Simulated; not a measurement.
Input (CCSD(T)/6-31G*):

Input:
```yaml
crystal:
  periodic: [false, false, false]
  atoms:
    - {symbol: C, position_ang: [-1.07418128, -0.21162505, -0.02193321]}
    - {symbol: O, position_ang: [-0.80426615, -1.25850516, -0.41995211]}
    - {symbol: O, position_ang: [0.06884204, 0.79292447, 0.19070633]}
    - {symbol: H, position_ang: [-1.99935379, 0.30549760, 0.23784596]}
    - {symbol: C, position_ang: [1.50958716, 0.37523867, 0.11783599]}
    - {symbol: H, position_ang: [2.04525726, 1.24843873, -0.23885472]}
    - {symbol: H, position_ang: [1.81242425, 0.05625082, 1.10994200]}
    - {symbol: H, position_ang: [1.53355499, -0.43558812, -0.60121075]}
    - {symbol: H, position_ang: [-0.12092511, 1.56836467, 0.75082691]}
basis:
  gaussian:
    orbitals: 6-31G*
total_charge: 1
magnetization: {spin_polarized: false}
correlation: {method: ccsd_t, electrons: outside_noble_gas}
```

Output:

```
WARN dft: RAYON_NUM_THREADS=4 ignored (pool sized by the plan → 4); use --threads N
Functional definition: HF
integrals: 0.05 GiB planned
704 factors; integrals over basis functions are off by at most 7.6e-4 eV
mean field: 0.16 GiB planned
mean field evaluation 1: about -6200.8738 eV, gradient 5.1e1 eV
mean field evaluation 2: about -6200.8783 eV, gradient 5.1e1 eV
mean field evaluation 4: about -6205.7744 eV, gradient 4.6e0 eV
mean field evaluation 8: about -6205.8489 eV, gradient 3.3e-1 eV
mean field evaluation 16: about -6205.7682 eV, gradient 4.6e0 eV
mean field -6205.84990609 eV, -228.0607775727 hartree, gradient 3.4e-6 eV, S^2 0.000000; 0 other end points of the search recorded, 0 dependent functions left out
4 core orbitals not correlated
reference -6205.84990609 eV, -228.0607775727 hartree; 12, 12 occupied and 54, 54 virtual orbitals, 704 factors
second order -16.53314359 eV of doubles, -0.00000000 eV of singles
coupled cluster: 0.19 GiB planned
cycle   1  -16.56995127 eV  change   -3.7e-2 eV  update   1.1e-1
cycle   2  -17.07878131 eV  change   -5.1e-1 eV  update   3.4e-2
cycle   3  -17.22724097 eV  change   -1.5e-1 eV  update   1.9e-2
cycle   4  -17.22302650 eV  change    4.2e-3 eV  update   4.5e-3
cycle   5  -17.22250352 eV  change    5.2e-4 eV  update   2.0e-3
cycle   6  -17.22333134 eV  change   -8.3e-4 eV  update   6.4e-4
cycle   7  -17.22284926 eV  change    4.8e-4 eV  update   2.7e-4
cycle   8  -17.22269586 eV  change    1.5e-4 eV  update   9.4e-5
cycle   9  -17.22275992 eV  change   -6.4e-5 eV  update   3.3e-5
cycle  10  -17.22275154 eV  change    8.4e-6 eV  update   1.4e-5
perturbative correction -0.51728763 eV, -0.0190099698 hartree
Total energy: -6223.58994527 eV, -228.7127119877 hartree
```
